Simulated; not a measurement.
# CH5MgN: the cost of one run

The runs use an electronic-structure code, Gaussian basis; PBE0-D4/def2-TZVP structures, single points in def2-TZVPP, no counterpoise correction.

Levels: SPW92, PBE-D4, BLYP-D4, r2SCAN-D4, B97M-V, PBE0-D4, B3LYP-D4, r2SCAN0-D4, BHLYP-D4, CAM-B3LYP-D4, wB97X-V, wB97M-V, B2PLYP, PBE-QIDH, RPA on PBE, Hartree-Fock, MP2, CCSD, CCSD(T).

Correlated methods freeze the cores. The outer core shell of Li, Na, Mg and K is correlated. B3LYP uses VWN-RPA correlation. B2PLYP carries no dispersion term here.

### Step 1. Starting geometry

The complex: 10 atoms, charge 0, spin multiplicity 1.

Atoms are counted from 1 here; the program's logs count them from 0.

Bond lengths: Mg1–N2 1.896 Å, Mg1–C3 2.081 Å, N2–H6 1.009 Å, N2–H7 1.010 Å, C3–H8 1.095 Å, C3–H9 1.095 Å, C3–H10 1.095 Å, H4–H5 0.751 Å. Angles: N2–Mg1–C3 173.9°, Mg1–N2–H6 127.5°, Mg1–N2–H7 125.9°, H6–N2–H7 106.6°, Mg1–C3–H8 111.8°, Mg1–C3–H9 111.8°, Mg1–C3–H10 112.3°, H8–C3–H9 106.9°, H8–C3–H10 106.8°, H9–C3–H10 106.9°.

Geometry (Å):

```
atom     x (Å)     y (Å)     z (Å)
 Mg1   0.24944  -0.31023  -0.22328
  N2   2.13405  -0.42122  -0.04334
  C3  -1.80113  -0.34492  -0.57493
  H4   0.65900   1.56409   1.32219
  H5  -0.08797   1.53483   1.39671
  H6   2.70841  -0.00135   0.67278
  H7   2.75243  -0.96986  -0.62326
  H8  -2.36734  -0.53910   0.34251
  H9  -2.16100   0.60850  -0.97650
 H10  -2.08597  -1.12064  -1.29309
```

Its parts: CH5MgN holds atoms 1, 2, 3, 6, 7, 8, 9, 10; H2 holds atoms 4, 5. Each part counts its atoms afresh in its own runs.

### Step 2. Relaxing CH5MgN alone

Contents of relax-a/in.yaml:

```yaml
crystal:
  periodic: [false, false, false]
  atoms:
    - {symbol: Mg, position_ang: [0.249442, -0.310226, -0.223282]}
    - {symbol: N, position_ang: [2.134047, -0.421215, -0.043341]}
    - {symbol: C, position_ang: [-1.801134, -0.344916, -0.574928]}
    - {symbol: H, position_ang: [2.708407, -0.001349, 0.672781]}
    - {symbol: H, position_ang: [2.752426, -0.969865, -0.623255]}
    - {symbol: H, position_ang: [-2.367344, -0.539099, 0.342508]}
    - {symbol: H, position_ang: [-2.161005, 0.608496, -0.976497]}
    - {symbol: H, position_ang: [-2.085967, -1.120641, -1.293086]}
basis:
  gaussian: {orbitals: def2-TZVP}
hamiltonian: {xc: pbe0, dispersion: d4}
relax: {f_tol: 0.005, max_steps: 200}
```

Run with:

```sh
dft run in.yaml --threads 2 --pin off --events-out ev --progress --plain --max-ram 4352MiB
```

**Question.** How long does this run take on 2 threads of Intel Xeon Platinum 8375C at 2.90GHz, shared host?

About 15 s.
